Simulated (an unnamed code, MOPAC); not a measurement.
System: thiophene, C$_{4}$H$_{4}$S, charge 0, multiplicity 1. SMILES: c1ccsc1
Coordinates optimised at B3LYP-D3(BJ)/def2-TZVP (unnamed code):
```
C
C 1 1.3651
H 2 1.0774 1 128.21
H 1 1.0803 2 123.42 3 0.00
C 1 1.4223 4 124.03 2 180.00
C 5 1.3651 1 112.56 4 -180.00
H 6 1.0774 5 128.21 1 -180.00
H 5 1.0803 6 123.42 7 0.00
S 6 1.7182 7 120.29 5 -180.00
```
Charge 0, spin multiplicity 1.

Wanted: vertical ionisation energy to the doublet, in eV. Terms: 6-31G* and kin with 6d, 5d where marked; non-relativistic; no spin-orbit coupling; no dispersion term unless named; UHF or UKS for open shells; each state is the SCF solution reached for its charge and spin. First-principles rows: single points at B3LYP-D3(BJ) geometries (unnamed code). Semi-empirical rows: differences of heats of formation at the shared geometry for vertical values.

```
species            coefficient  E at PBE/6-31G* (unnamed code), Eh  E at B3LYP/def2-TZVPD (unnamed code), Eh  heat of formation at PM6 (MOPAC), kcal/mol
-----------------  -----------  ----------------------------  ----------------------------------  ------------------------------------------
charge 1, doublet           +1                    -552.29367                          -552.77151                                      232.16
charge 0, singlet           -1                    -552.61442                          -553.09931                                       31.46
```

 1 Eh = 27.2114 eV and 1 eV = 23.0605 kcal/mol.

### Question
Work the quantity out at each level.

### Answer

- PBE/6-31G*: the sum of coefficient times E is 0.32075 Eh, or 8.728 eV. Result: 8.73 eV.
- B3LYP/def2-TZVPD: the sum of coefficient times E is 0.32780 Eh, or 8.920 eV. Result: 8.92 eV.
- PM6: the sum of coefficient times heat of formation is 200.70 kcal/mol, or 8.70 eV.
